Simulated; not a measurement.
## Relaxing NaAl3

All numbers below come from DFT PBE, scalar-relativistic, plane waves, PAW.

NaAl3 was placed on the Li3N structure type (P6/mmm, No. 191), with Na in place of N, Al in place of Li, at a guessed volume.

Input of the last, converged step (default PAW datasets):

```yaml
crystal:
  lattice:
    - [4.8416009656, 0.0, 0.0]
    - [-2.4208004828, 4.1929494312, 0.0]
    - [0.0, 0.0, 5.6641716682]
  atoms:
    - { symbol: Na, position: [0.0, 0.0, 0.0] }
    - { symbol: Al, position: [0.0, 0.0, 0.5] }
    - { symbol: Al, position: [0.3333333333, 0.6666666667, 0.0] }
    - { symbol: Al, position: [0.6666666667, 0.3333333333, 0.0] }
basis:
  ecutwfc: 420
kpoints:
  mp_grid: { grid: [12, 12, 8] }
hamiltonian:
  xc: pbe
scf:
  occupations: { method: gaussian, width: 0.1 }
output:
  forces: true
  stress: true
  eigenvalues: true
relax:
  adjacent_minimum: "off"
  f_tol: 0.01
  max_steps: 80
  cell: { stress_tol: 0.05 }
```

Launched as:

```bash
dft run input.yaml --threads 1 --pin off --max-ram 2560MiB --backend cpu --events-out ev --progress --plain --runs-dir out
```

Time: 22 s on 1 thread of Intel(R) Xeon(R) 6975P-C (Granite Rapids), with other jobs on the host, peak memory 0.47 GiB.

End of the output:

```
SCF converged after 6 iterations
Free energy (F): -3095.561374 eV
Harris-Foulkes:  -3095.561374 eV  (|F-HF|=4.55e-12)
Internal energy: -3095.553878 eV  (E = F + TS)
E sigma→0 (E₀):  -3095.557626 eV
Entropy (-TS):   -0.007495 eV (-1.874 meV/atom)
Fermi energy:    2.789495 eV
--- Per-component energies (eV) ---
  E_band       = -229.094752
  E_kinetic    = 177.387867
  E_local      = -1719.252907  (includes V_loc(G=0)·N_el)
  E_nonlocal   = 149.177468
  E_hartree    = 670.635729
  E_xc         = -151.342981
  E_vxc        = -127.766446  (∫ρ·V_xc dr)
  E_paw        = -1664.565918  (= ΣΔE_a)
  E_vpaw       = -49.912217  (= ΣTr[D̂ρ^β])
  E_aug_tail   = -0.000039  (compensation charges beyond the density's cutoff)
  E_ewald      = -557.593099
  E_smearing   = -0.007495  (= −TS)
  E_closure    =  0.000000  (closes the sum)
  Σ components = -3095.561374   (vs F -3095.561374, Δ=0.00e0)
--- Forces (eV/Å), atoms counted from 1 ---
  atom   1  Na     0.00000000     0.00000000     0.00000000
  atom   2  Al     0.00000000     0.00000000     0.00000000
  atom   3  Al     0.00000000     0.00000000     0.00000000
  atom   4  Al     0.00000000     0.00000000     0.00000000
  max |Σ_I F_I| component: 2.47e-31 eV/Å
--- Stress (GPa, compression-positive) ---
        0.005296       0.000000       0.000000
        0.000000       0.005296       0.000000
        0.000000       0.000000       0.044950
  P = ⅓ Tr σ = 0.0185 GPa (0.185 kbar)
--- Relaxed structure (2 steps of the walk, 2 accepted, 1 SCFs on fresh bases) ---
  F+E_penalty+E_count = -3095.56137366 eV   max|allowed force component| = 1.110e-16 eV/Å   (the final SCF, on the basis selected at the relaxed cell)
  cell:  # Å, volume = 115.2963 Å³
    - [4.846784, 0.000000, 0.000000]
    - [-2.423392, 4.197438, 0.000000]
    - [0.000000, 0.0, 5.667316]
  atoms:
    - { symbol: Na, position: [0.000000, 0.000000, 0.0] }
    - { symbol: Al, position: [0.000000, 0.000000, 0.500000] }
    - { symbol: Al, position: [0.333333, 0.666667, 0.000000] }
    - { symbol: Al, position: [0.666667, 0.333333, 0.000000] }
```

Absolute energies hang on the potentials; compare differences alone.

The result has space group P6/mmm (No. 191). Na is coordinated by 8 Al at 2.80–2.83 Å; around Al on Wyckoff site b (1 atom of the primitive cell) lie 2 Na at 2.83 Å; Al on Wyckoff site c (2 atoms of the primitive cell) is coordinated by 3 Al at 2.80 Å and 3 Na at 2.80 Å.

Against the elements it lies at 0.84 eV/atom. Formation energies are uncorrected and refer to the elements' standard structures at the same level.

For metals, differences of a few meV/atom aren't resolved.

A structure relaxed within its symmetry needn't be a true minimum.